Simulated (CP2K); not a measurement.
# PM6 run of Si2H6O (disilanol)

Aim: the vertical ionisation energy of Si2H6O (disilanol) at PM6, from 2 runs. 

Program for the calculation: CP2K 2026.2.

6 further runs of the same task are left out: 1 that didn't finish, 5 set aside as unsound or not needed.

## (1) The system as given

Si2H6O has 9 atoms, charge 0, and is taken as a singlet. SMILES: `O[SiH2][SiH3]`. The coordinates come from a PBE0-D4/def2-TZVP relaxation. This is one conformer, not always the lowest.

Bond lengths: O1–Si2 1.654 Å, Si2–Si3 2.347 Å, O1–H4 0.958 Å, Si2–H5 1.493 Å, Si2–H6 1.484 Å, Si3–H7 1.489 Å, Si3–H8 1.491 Å, Si3–H9 1.488 Å. Some angles: O1–Si2–Si3 112.4°, O1–Si2–H5 111.3°, O1–Si2–H6 105.5°, Si3–Si2–H5 108.5°, Si3–Si2–H6 110.6°, Si2–O1–H4 117.6°, Si2–Si3–H7 110.0°, Si2–Si3–H8 110.1°, Si2–Si3–H9 111.4°, H5–Si2–H6 108.5°.

## (2) A single-point energy at PM6

calc.inp reads:

```
&FORCE_EVAL
    METHOD Quickstep
    &DFT
        ! Quickstep
        &QS
            METHOD PM6
            EPS_DEFAULT 1.0E-10
            &SE
                &COULOMB
                    CUTOFF [angstrom] 50
                    RC_RANGE [angstrom] 0
                &END COULOMB
                &EXCHANGE
                    CUTOFF [angstrom] 50
                    RC_RANGE [angstrom] 0
                &END EXCHANGE
            &END SE
        &END QS
        &POISSON
            PERIODIC NONE
            POISSON_SOLVER ANALYTIC
        &END POISSON
        ! self-consistent field
        &SCF
            SCF_GUESS ATOMIC
            EPS_SCF 1.0E-07
            MAX_SCF 100
            ADDED_MOS 2
            &DIAGONALIZATION
                ALGORITHM STANDARD
            &END DIAGONALIZATION
            &MIXING
                METHOD DIRECT_P_MIXING
                ALPHA 0.4
            &END MIXING
        &END SCF
        &PRINT
            &MOMENTS
                PERIODIC F
                REFERENCE COM
                MAX_MOMENT 1
            &END MOMENTS
            &MO ON
                ENERGIES T
                OCCUPATION_NUMBERS T
                NDIGITS 6
                &EACH
                    QS_SCF 0
                &END EACH
                ADD_LAST NUMERIC
            &END MO
            &HIRSHFELD OFF
            &END HIRSHFELD
        &END PRINT
    &END DFT
    &SUBSYS
        &CELL
            ABC 16 16.4 15.7
            PERIODIC NONE
        &END CELL
        &COORD
            SCALED T
            O    0.39892812   0.56654878   0.43899045
            Si   0.49979062   0.56003659   0.46103503
            Si   0.53350312   0.43982317   0.53457006
            H    0.37470312   0.52395732   0.40530892
            H    0.55140312   0.56378049   0.38193312
            H    0.51895312   0.63272561   0.51383121
            H    0.62529688   0.43577439   0.54959554
            H    0.50862812   0.36727439   0.48330892
            H    0.48974062   0.43551220   0.61806688
        &END COORD
    &END SUBSYS
&END FORCE_EVAL

&GLOBAL
    PROJECT calc
    RUN_TYPE ENERGY
    PRINT_LEVEL MEDIUM
&END GLOBAL
```

On the command line:

```bash
OMP_NUM_THREADS=1 cp2k.psmp calc.inp > calc.out
```

What it wrote:

```text
CP2K| version string:                                       CP2K version 2026.2
[...]
 GLOBAL| Method name                                                        CP2K
[...]
 GLOBAL| Run type                                                         ENERGY
[...]
                             - Atoms:                                          9
[...]
                             - Spherical basis functions:                     28
[...]
 Number of electrons:                                                         20
[...]
     1 P_Mix/Diag. 0.40E+00    0.0     0.80592052       -14.6238463154 -1.46E+01
[...]
    24 DIIS/Diag.  0.54E-07    0.0     0.00000005       -19.0821931238 -7.46E-14
  *** SCF run converged in    24 steps ***
  Core-core repulsion energy [eV]:                            793.46753663664015
  Core Hamiltonian energy [eV]:                              -824.80104050425018
  Two-electron integral energy [eV]:                         -975.83875610040081
  Electronic energy [eV]:                                   -1312.72041855445059
  Total energy [eV]:                                         -519.25288191781044
  Atomic reference energy [eV]:                               517.00483153241885
  Heat of formation [kcal/mol]:                               -51.84127754821561
[...]
 SE_DIPOLE| Moment [Debye]          0.01521797       1.25891486       0.88991093
 SE_DIPOLE| Derivative [a.u.]       0.00000000       0.00000000       0.00000000
 ENERGY| Total FORCE_EVAL ( QS ) energy [hartree]            -19.082193123842245
[...]
```

It took 1.1 s on 1 thread of Intel Xeon at 2.70GHz, shared host; peak memory 0.19 GiB.

## (3) The doublet cation at the same level

run.inp reads:

```
&GLOBAL
   PROJECT_NAME run
   RUN_TYPE ENERGY
   PRINT_LEVEL MEDIUM
&END

&FORCE_EVAL
   METHOD QS
   &DFT
      CHARGE 1
      MULTIPLICITY 2
      UNRESTRICTED_KOHN_SHAM T
      &QS
         METHOD PM6
         EPS_DEFAULT 1.0E-10
         &SE
            &COULOMB
               CUTOFF [angstrom] 50
               RC_RANGE [angstrom] 0
            &END
            &EXCHANGE
               CUTOFF [angstrom] 50
               RC_RANGE [angstrom] 0
            &END
         &END
      &END
      &POISSON
         PERIODIC NONE
         POISSON_SOLVER ANALYTIC
      &END
      # SCF settings
      &SCF
         SCF_GUESS ATOMIC
         EPS_SCF 1.0E-07
         MAX_SCF 100
         ADDED_MOS 2
         &DIAGONALIZATION
            ALGORITHM STANDARD
         &END
         &MIXING
            METHOD DIRECT_P_MIXING
            ALPHA 0.4
         &END
      &END
      # extra output
      &PRINT
         &MOMENTS
            PERIODIC F
            REFERENCE COM
            MAX_MOMENT 1
         &END
         &MO ON
            ENERGIES T
            OCCUPATION_NUMBERS T
            NDIGITS 6
            &EACH
               QS_SCF 0
            &END
            ADD_LAST NUMERIC
         &END
         &HIRSHFELD OFF
         &END
      &END
   &END
   &SUBSYS
      # box in angstrom
      &CELL
         ABC [angstrom] 16 16.4 15.7
         PERIODIC NONE
      &END
      &COORD
         SCALED T
         O    0.39892812   0.56654878   0.43899045
         Si   0.49979062   0.56003659   0.46103503
         Si   0.53350312   0.43982317   0.53457006
         H    0.37470312   0.52395732   0.40530892
         H    0.55140312   0.56378049   0.38193312
         H    0.51895312   0.63272561   0.51383121
         H    0.62529688   0.43577439   0.54959554
         H    0.50862812   0.36727439   0.48330892
         H    0.48974062   0.43551220   0.61806688
      &END
   &END
&END
```

On the command line:

```bash
OMP_NUM_THREADS=1 cp2k.psmp -i run.inp -o run.out
```

What it wrote:

```text
CP2K| version string:                                       CP2K version 2026.2
[...]
 GLOBAL| Method name                                                        CP2K
[...]
 GLOBAL| Run type                                                         ENERGY
[...]
                             - Atoms:                                          9
[...]
                             - Spherical basis functions:                     28
[...]
 Number of electrons:                                                         10
[...]
     1 P_Mix/Diag. 0.40E+00    0.0     0.39731422       -14.3730830488 -1.44E+01
[...]
    27 DIIS/Diag.  0.35E-07    0.0     0.00000005       -18.7635978068 -9.59E-14
  *** SCF run converged in    27 steps ***
  Core-core repulsion energy [eV]:                            793.46753663664015
  Core Hamiltonian energy [eV]:                              -800.55375875975983
  Two-electron integral energy [eV]:                        -1006.99448065734191
  Electronic energy [eV]:                                   -1304.05099908843090
  Total energy [eV]:                                         -510.58346245179064
  Atomic reference energy [eV]:                               517.00483153241885
  Heat of formation [kcal/mol]:                               148.08030056247881
[...]
 SE_DIPOLE| Moment [Debye]         -1.66426116       2.15421543       0.10042621
 SE_DIPOLE| Derivative [a.u.]       0.00000000       0.00000000       0.00000000
 ENERGY| Total FORCE_EVAL ( QS ) energy [hartree]            -18.763597806833737
[...]
```

Wall time 1.3 s (1 thread of Intel Xeon at 2.70GHz, shared host); peak memory 0.19 GiB.

## (4) Summary of results

At PM6:

| quantity | value |
| --- | --- |
| singlet Si2H6O: total energy | -19.08219 Eh |
| singlet Si2H6O: dipole moment | 1.54 D |
| singlet Si2H6O: HOMO energy | -8.80 eV |
| singlet Si2H6O: LUMO energy | -0.64 eV |
| singlet Si2H6O: HOMO–LUMO gap | 8.15 eV |
| singlet Si2H6O: heat of formation | -51.8 kcal/mol |
| doublet cation: total energy | -18.76360 Eh |
| doublet cation: HOMO energy (highest over α and β) | -14.05 eV |
| doublet cation: LUMO energy (lowest over α and β) | -8.55 eV |
| doublet cation: heat of formation | 148.1 kcal/mol |
| vertical ionisation energy (to the doublet cation) | 8.669 eV |

**Reading.** The vertical ionisation energy comes to 8.67 eV (200 kcal/mol).
